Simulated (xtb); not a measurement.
CH2Cl, quartet, geometry from GFN2-xTB of the parent state (a state made from the parent by changing its charge; the spin is typed, not shown lowest); GFN0-xTB (xtb 6.7.1).

Input for xtb:
```
$ xtb mol.xyz --gfn 0 --chrg 0 --uhf 3 --json

# file mol.xyz
4

C      0.00376299     0.16217920    -1.24958859
Cl    -0.00156201     0.00018286     0.61906895
H      0.88406358    -0.49140260    -1.51109367
H     -0.88008742    -0.48478128    -1.51554685
```

The log (banner, timings and long lists left out):

```
   ID    Z sym.   atoms
    1    6 C      1
    2   17 Cl     2
    3    1 H      3, 4

           -------------------------------------------------
          |                Calculation Setup                |
           -------------------------------------------------

           -------------------------------------------------
          |                 G F N 0 - x T B                 |
           -------------------------------------------------

          ...................................................
          :                      SETUP                      :
          :.................................................:
          :  # basis functions                  18          :
          :  # atomic orbitals                  17          :
          :  # shells                            9          :
          :  # electrons                        13          :
          :  electronic temp.          300.0000000     K    :
          :  accuracy                    1.0000000          :
          :  -> integral cutoff          0.2500000E+02      :
          :  -> integral neglect         0.1000000E-07      :
          ...................................................

         :::::::::::::::::::::::::::::::::::::::::::::::::::::
         ::                     SUMMARY                     ::
         :::::::::::::::::::::::::::::::::::::::::::::::::::::
         :: total energy              -7.216496578310 Eh    ::
         :: gradient norm              0.110832994538 Eh/a0 ::
         :: HOMO-LUMO gap              3.342417015828 eV    ::
         ::.................................................::
         :: H0 energy                 -7.232626889474 Eh    ::
         :: repulsion energy           0.030512634933 Eh    ::
         :: electrostat energy        -0.013946519858 Eh    ::
         :: -> Gsolv                   0.000000000000 Eh    ::
         ::    -> Gsasa                0.000000000000 Eh    ::
         ::    -> Gshift               0.000000000000 Eh    ::
         :: dispersion energy         -0.000435803911 Eh    ::
         :: short-range corr.          0.000000000000 Eh    ::
         :: add. restraining           0.000000000000 Eh    ::
         :: total charge               0.000000000000 e     ::
         :::::::::::::::::::::::::::::::::::::::::::::::::::::

           -------------------------------------------------
          |                Property Printout                |
           -------------------------------------------------

    * Orbital Energies and Occupations

         #    Occupation            Energy/Eh            Energy/eV
      -------------------------------------------------------------
         1        2.0000           -0.9711943             -26.4275
         2        2.0000           -0.6148664             -16.7314
         3        2.0000           -0.5252123             -14.2918
         4        2.0000           -0.5026916             -13.6789
         5        2.0000           -0.4616363             -12.5618
         6        1.0000           -0.4407388             -11.9931
         7        1.0000           -0.3961414             -10.7796
         8        1.0000           -0.2445450              -6.6544 (HOMO)
         9                         -0.1217134              -3.3120 (LUMO)
        10                         -0.0940906              -2.5603
        11                         -0.0668375              -1.8187
        12                         -0.0649000              -1.7660
        13                         -0.0571135              -1.5541
        14                         -0.0543750              -1.4796
        15                          0.0530074               1.4424
        16                          0.1552337               4.2241
        17                          0.2769691               7.5367
      -------------------------------------------------------------
                  HL-Gap            0.1228316 Eh            3.3424 eV
             Fermi-level            0.0000000 Eh            0.0000 eV

     #   Z          covCN         q      C6AA      α(0)
     1   6 C        2.711    -0.142    33.374     9.426
     2  17 Cl       0.875    -0.160   102.138    15.449
     3   1 H        0.918     0.151     1.385     1.841
     4   1 H        0.918     0.151     1.385     1.841

 Mol. C6AA /au·bohr⁶  :        332.429671
 Mol. C8AA /au·bohr⁸  :      10922.220340
 Mol. α(0) /au        :         28.556276

Wiberg/Mayer (AO) data.
largest (>0.10) Wiberg bond orders for each atom

 ---------------------------------------------------------------------------
     #   Z sym  total        # sym  WBO       # sym  WBO       # sym  WBO
 ---------------------------------------------------------------------------
     1   6 C    3.127 --     2 Cl   1.214     3 H    0.956     4 H    0.956
     2  17 Cl   1.377 --     1 C    1.214
     3   1 H    1.040 --     1 C    0.956
     4   1 H    1.040 --     1 C    0.956
 ---------------------------------------------------------------------------

Topologies differ in total number of bonds
Writing topology from bond orders to xtbtopo.mol

 dipole moment from electron density (au)
     X       Y       Z
  -0.0033  -0.3295   0.8226  total (Debye):    2.252

           -------------------------------------------------
          | TOTAL ENERGY               -7.216496578310 Eh   |
          | GRADIENT NORM               0.110832994538 Eh/α |
          | HOMO-LUMO GAP               3.342417015828 eV   |
           -------------------------------------------------

normal termination of xtb
```
